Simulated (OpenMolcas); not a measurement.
How the cost of UHF grows with the basis: doublet C4H8S+

C4H8S+ has 13 atoms, charge +1, and is taken as a doublet. SMILES of the parent species: `C1CCSC1`. The shape is that of a GFN2-xTB optimisation. This is one conformer, not always the lowest. That shape belongs to the parent species and isn't relaxed for this state.

UHF, energy, OpenMolcas 26.06, on 1 thread of Arm Neoverse V2, shared host. N is the number of basis functions, t the processor time.

| basis | N | t (s) | ln N | ln t |
| --- | --- | --- | --- | --- |
| 3-21G | 65 | 3.2 | 4.174 | 1.163 |
| 6-31G(d) | 90 | 7.6 | 4.500 | 2.028 |
| 6-31G(d,p) | 114 | 17 | 4.736 | 2.833 |
| 6-311G(d,p) | 146 | ? | 4.984 | ? |

Question: Fit t = C·Nᵖ to the known rows and estimate the time in 6-311G(d,p).

Answer: 
1. Means of the 3 rows: ln N = 4.47000, ln t = 2.0080.
2. Σ(Δln N)² = 0.15927, Σ(Δln N·Δln t) = 0.47017, so the slope is 0.47017/0.15927 = 2.952.
3. Intercept: 2.0080 − (2.952) × 4.47000 = -11.1874. The largest residual of the fit is 0.069.
4. ln t = -11.1874 + 2.952 × 4.984, so t ≈ 34 s.

The run took 41 s, so the estimate is too short by a factor of about 1.2. The fitted power is 3.0, with the electron count fixed.
